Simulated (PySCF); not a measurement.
Input for PySCF:
```python
from pyscf import gto, scf, dft

mol = gto.M(
    atom='''
C    -0.05774864    0.65750333    0.00623833
O    -0.03498085   -0.74857812   -0.00758921
H    -1.10610419    0.95010140    0.00407242
H     0.88017380   -1.04794998   -0.00613415
H     0.42182552    1.06188832    0.90433371
H     0.43044352    1.07956523   -0.87898825
''',
    basis='6-31g',
    charge=1,
    spin=1,
    verbose=5,
)

mf = dft.UKS(mol)
mf.xc = 'pbe'
mf.kernel()
mf.analyze()
```

Estimate the nuclear repulsion energy that PySCF with PBE/6-31G returns for this input.

40.5175 Eh

What is the computed <S^2> (PBE/6-31G)?

0.752

What number of basis functions does PBE/6-31G give?

26

What HOMO energy does PBE/6-31G give?

-16.47 eV

Estimate the total energy that PBE/6-31G returns for this input.

-230.302482 Ry

These values belong to the state on which the SCF converged, which isn't shown to be the lowest.
